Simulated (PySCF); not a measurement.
**Broadened absorption spectrum of C4H11P**

C₄H₁₁P.
InChI=1S/C4H11P/c1-2-3-4-5/h2-5H2,1H3

Computed with TDDFT wB97X-D/def2-SVPD, vertical, gas phase, core orbitals frozen in the response in PySCF. Geometry: GFN2-xTB, one conformer, isolated molecule. Torsions of this conformer, `[CH3:1][CH2:2][CH2:3][CH2:4][PH2:5]`: C1–C2–C3–C4 180°, C2–C3–C4–P5 180°, H–P5–C4–C3 -46°, H–P5–C4–C3 46°.

Computed states:

| state | E (eV) | f |
| --- | --- | --- |
| S1 | 6.63 | 0.052 |
| S2 | 7.27 | 0.069 |
| S3 | 7.46 | 0.182 |
| S4 | 8.21 | 0.018 |
| S5 | 8.43 | 0.019 |
| S6 | 8.76 | 0.0028 |
| S7 | 8.87 | 0.065 |
| S8 | 9.00 | 0.029 |

Broadening: Gaussians 0.3 eV wide at half height, area fixed by f = 4.319×10⁻⁹ ∫ε dν̃. The width is an assumption, not a result. The curve ends short of the highest state used, and states not computed would add to its high-energy end.

Q: Give the broadened spectrum and its maxima.

A: 
(λ (nm), ε (L mol⁻¹ cm⁻¹)): (147.7, 2191), (150.0, 2193), (152.3, 1505), (154.6, 525), (156.9, 129), (159.2, 665), (161.5, 4128), (163.8, 12075), (166.2, 18325), (168.5, 16309), (170.8, 10575), (173.1, 5345), (175.4, 1944), (177.7, 566), (180.0, 629), (182.3, 1810), (184.6, 3621), (186.9, 4666), (189.2, 3984), (191.5, 2321), (193.9, 904), (196.2, 262), (198.5, 56), (200.8, 9)

Maxima: 187 nm (6.63 eV), ε about 4700, made up of S1 (100%); 167 nm (7.44 eV), ε about 19000, made up of S2 (14%) and S3 (86%); 149 nm (8.33 eV), ε about 2300, made up of S4 (47%) and S5 (53%) (ε in L mol⁻¹ cm⁻¹; maxima over ε = 5, shares over 10%).

Q: What would ε be at 7.44 eV, the highest of these maxima, with half the width (0.15 eV)?

A: About 30600 L mol⁻¹ cm⁻¹ against 18500, a factor of about 1.7; a lone state at its own centre would give exactly 2.

Q: On this curve, what absorbance would a 10⁻³ mol/L sample give at 193 nm over a 1 cm path?

A: 193 nm is 6.424 eV, where ε is about 1300 L mol⁻¹ cm⁻¹, so A = ε c l ≈ 1.3 (Beer–Lambert, with the gas-phase spectrum and the assumed width).

Q: Coming from long wavelengths, where does ε first pass 100 L mol⁻¹ cm⁻¹?

A: At about 198 nm (6.27 eV), 0.35 eV below S1.

The run took 31 s of wall time on one thread, Arm Neoverse V1 (aarch64), no GPU, shared host, and the process peaked at 0.79 GiB of memory.
